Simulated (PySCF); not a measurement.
**ECD: `N[C@]12CC[C@H]1C2`, C$_{5}$H$_{9}$N**

Molfile (atoms numbered from 1):
```
C5H9N
     RDKit          3D

 15 16  0  0  0  0  0  0  0  0999 V2000
    1.1512    1.0688    1.2534 N   0  0  0  0  0  0  0  0  0  0  0  0
    0.4617    0.3010    0.2788 C   0  0  2  0  0  0  0  0  0  0  0  0
   -0.6001    0.8018   -0.7140 C   0  0  0  0  0  0  0  0  0  0  0  0
   -1.3675   -0.5230   -0.5200 C   0  0  0  0  0  0  0  0  0  0  0  0
   -0.2992   -0.9922    0.4595 C   0  0  1  0  0  0  0  0  0  0  0  0
    1.0327   -0.9858   -0.2326 C   0  0  0  0  0  0  0  0  0  0  0  0
    0.5119    1.6460    1.7893 H   0  0  0  0  0  0  0  0  0  0  0  0
    1.8494    1.6683    0.8260 H   0  0  0  0  0  0  0  0  0  0  0  0
   -0.2383    1.0062   -1.7221 H   0  0  0  0  0  0  0  0  0  0  0  0
   -1.1511    1.6685   -0.3512 H   0  0  0  0  0  0  0  0  0  0  0  0
   -2.3449   -0.3858   -0.0625 H   0  0  0  0  0  0  0  0  0  0  0  0
   -1.4752   -1.1384   -1.4133 H   0  0  0  0  0  0  0  0  0  0  0  0
   -0.4838   -1.5741    1.3463 H   0  0  0  0  0  0  0  0  0  0  0  0
    1.8600   -1.3812    0.3363 H   0  0  0  0  0  0  0  0  0  0  0  0
    1.0888   -1.1721   -1.2958 H   0  0  0  0  0  0  0  0  0  0  0  0
  2  1  1  1
  2  3  1  0
  3  4  1  0
  4  5  1  0
  5  6  1  0
  5  2  1  0
  6  2  1  0
  1  7  1  0
  1  8  1  0
  3  9  1  0
  3 10  1  0
  4 11  1  0
  4 12  1  0
  5 13  1  1
  6 14  1  0
  6 15  1  0
M  END
```

The calculation used PySCF 2.14.0, TDDFT CAM-B3LYP/aug-cc-pVDZ circular dichroism and optical rotation, one conformer, gas phase. Geometry: GFN2-xTB.

The molecule is flexible and this is one conformer; a measurement averages over conformers.

Problem. What are the CIP labels of the stereocentres?

Solution. C2 S, C5 S.

Problem. List the lowest 12 singlet excitations with oscillator and rotatory strengths.

Solution. Rotatory strengths R in 10⁻⁴⁰ esu² cm², velocity form and length form (origin at the centre of mass); f in length form.
```
state  E (eV)  λ (nm)       f  R (velocity)  R (length)                                    main
    1    5.73     216   0.033         -11.8       -11.7        HOMO→LUMO 0.76, HOMO→LUMO+1 0.09
    2    6.46     192   0.001          -1.5        -1.5      HOMO→LUMO+1 0.50, HOMO→LUMO+2 0.19
    3    6.61     188   0.030         +11.1       +11.4      HOMO→LUMO+2 0.41, HOMO−1→LUMO 0.39
    4    6.70     185   0.005         -15.0       -15.3      HOMO−1→LUMO 0.43, HOMO→LUMO+1 0.22
    5    6.87     180  0.0004          -0.1        -0.3                        HOMO→LUMO+3 0.86
    6    7.07     175   0.003          +1.1        +1.2  HOMO−1→LUMO+1 0.58, HOMO−1→LUMO+2 0.10
    7    7.14     174   0.025          +9.5        +9.6    HOMO−1→LUMO+2 0.33, HOMO→LUMO+4 0.28
    8    7.24     171   0.007          -4.6        -4.9    HOMO→LUMO+5 0.42, HOMO−1→LUMO+2 0.29
    9    7.30     170   0.012          -4.2        -4.2    HOMO→LUMO+4 0.47, HOMO−1→LUMO+2 0.16
   10    7.42     167   0.021          -1.4        -1.6    HOMO−1→LUMO+3 0.70, HOMO→LUMO+6 0.14
   11    7.49     166   0.005          +8.8        +8.7    HOMO→LUMO+6 0.64, HOMO−1→LUMO+3 0.14
   12    7.60     163   0.028         +14.3       +14.9      HOMO→LUMO+7 0.52, HOMO→LUMO+9 0.12
```

Among the states computed, the strongest CD band (largest |R|) is state 4. The largest dissymmetry factor in size, g = 4R/(D+G), with D and G the electric and magnetic dipole strengths, is -0.032 for state 4 (velocity form, f = 0.005), among bands with |R| over 0.5. The mirror image has the same energies and oscillator strengths and all R with the opposite sign.

Run time: the PySCF run behind this (15 atoms in its input) needed 58 s (wall time) on one thread of Arm Neoverse V1, with a peak memory of 0.94 GiB. The host was shared with other jobs, which can slow a run.
